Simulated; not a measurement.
Consider the substitution at a C–C bond: `C=NC(C)(N)F` + H–F → `C=NC(N)(F)F` + CH₄.

Isolated molecules relaxed with PBE0-D4/def2-TZVP; ΔE leaves out vibrations. CCSD(T)/CBS is the MP2 limit (def2-TZVPP, def2-QZVPP) plus CCSD(T) − MP2 in def2-TZVPP, frozen cores. This one scheme is used for every species. Functionals use def2-TZVPP. One conformer a species, not always the lowest.

```json
{"species": "`C=NC(C)(N)F`", "PBE0 energy (Eh)": "-327.63157"}
{"species": "H–F", "PBE0 energy (Eh)": "-100.39405"}
{"species": "`C=NC(N)(F)F`", "PBE0 energy (Eh)": "-387.55597"}
{"species": "CH₄", "PBE0 energy (Eh)": "-40.47541"}
```

Q: Work out ΔE.

A: ΔE = (-387.55597) + (-40.47541) − (-327.63157) − (-100.39405) = -0.00576 Eh = -0.16 eV. CCSD(T)/CBS gives +0.03 eV.

Largest T1 diagnostic among the species: 0.012.

In def2-TZVPP, CCSD(T) changes the Hartree–Fock value by +0.25 eV (the triples alone add +0.02 eV) and MP2 changes it by +0.33 eV. The D4 term adds +0.08 eV with B3LYP and +0.04 eV with PBE0; it sums over pairs of atoms, weighted by their polarisabilities, and B3LYP, whose exchange is more repulsive, gets the larger term.

B3LYP here is the variant with VWN-RPA as its local correlation; programs differ in this.

Wall-clock times of runs on species here (2 to 13 atoms): PBE0-D4/def2-TZVPP single point (4 runs), 0.15 to 3.8 s each; CCSD(T)/def2-TZVPP single point (4 runs), 0.25 s to 7.3 min each. They ran on 2 to 4 threads of Arm Neoverse V1 (where recorded). Some hosts were shared, so the times are rough. The program was a development build.
